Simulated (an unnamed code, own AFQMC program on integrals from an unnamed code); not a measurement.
## Where AFQMC and coupled cluster stand for C2H6AlBrO, singlet

```yaml
atoms:
  - { symbol: C, position_ang: [-0.8915, -0.1398, -1.4410] }
  - { symbol: C, position_ang: [-0.2779, -0.7212, -0.1686] }
  - { symbol: Al, position_ang: [0.7200, 0.4909, 0.9807] }
  - { symbol: O, position_ang: [1.4112, -0.0987, 2.4158] }
  - { symbol: Br, position_ang: [0.9954, 2.6853, 0.4673] }
  - { symbol: H, position_ang: [-0.1268, 0.2921, -2.1056] }
  - { symbol: H, position_ang: [-1.4326, -0.9053, -2.0207] }
  - { symbol: H, position_ang: [-1.6072, 0.6677, -1.2201] }
  - { symbol: H, position_ang: [0.4094, -1.5540, -0.4078] }
  - { symbol: H, position_ang: [-1.0553, -1.1810, 0.4694] }
  - { symbol: H, position_ang: [1.9205, 0.4071, 3.0512] }
```

Basis def2-SVP. Noble-gas cores (and the filled d shells of Ga–Kr and In–Xe) are frozen. The unnamed code and our own AFQMC program on the same integrals; the CISD trial comes from CCSD amplitudes, and released means the phaseless constraint is let go. Uncertainties: one standard error, sampling alone. No spin–orbit coupling.

Determinant: RHF, the one that the program's search chose, which needn't be the lowest solution. The geometry is a PBE0/def2-SVP stationary point of this or a neighbouring charge and spin state.

No full CI on the walks' own integrals is used here. The released AFQMC energy serves as the reference, which it does only where one determinant dominates, the energy is flat over the last release times and near the phaseless one (40 meV or 2 meV an electron, half that with transition metals). On small molecules, where full CI could be run and the noise was under 10 meV, such values lay within 10 meV of it in 19 cases of 20, a flattering rate, since the rule was set on those same cases; what remains of the bias isn't in the error bar.

Cautions: no relativity below Rb; no spin-orbit coupling; inner d shell frozen; the released value is read at 0.90 1/Eh with a noise of 13 meV, more than in the cases checked (meV from the phaseless value at times in 1/Eh: -2 ± 9 at 0.21, -8 ± 10 at 0.42, -12 ± 13 at 0.63, 15 ± 13 at 0.90).

```
T1 diagnostic                               : 0.0108
weight of the determinant in the CISD state : 0.785
size of the correlated space                : 30 electrons in 100 orbitals
```

```
  level  correlation energy (eV)
    MP2                 -17.8243
   CCSD                 -19.1388
CCSD(T)                 -19.6210
```

Estimate where AFQMC with the constraint released lies against CCSD(T) on the same integrals.

58.2 ± 12.6 meV below CCSD(T).

Reference: AFQMC with the constraint released, correlation energy -19.679 ± 0.013 eV.

```csv
level,E − E(reference) (meV),share of correlation (%)
CCSD(T),58.2 ± 12.6,99.70
ph-AFQMC/CISD,-15.1 ± 14.8,100.08
```

Released energies are given only where the last usable release times agree within the noise; a slower fall can still hide under it.

Wall-clock times with 11 atoms in the input: CCSD(T)/def2-SVP in the unnamed code, 6 s on one NVIDIA H100 GPU, with one thread of AMD EPYC 7R13 (Zen 3). Time covers all that its run computed. The hosts and some GPUs were shared, and the unnamed code was a development build.
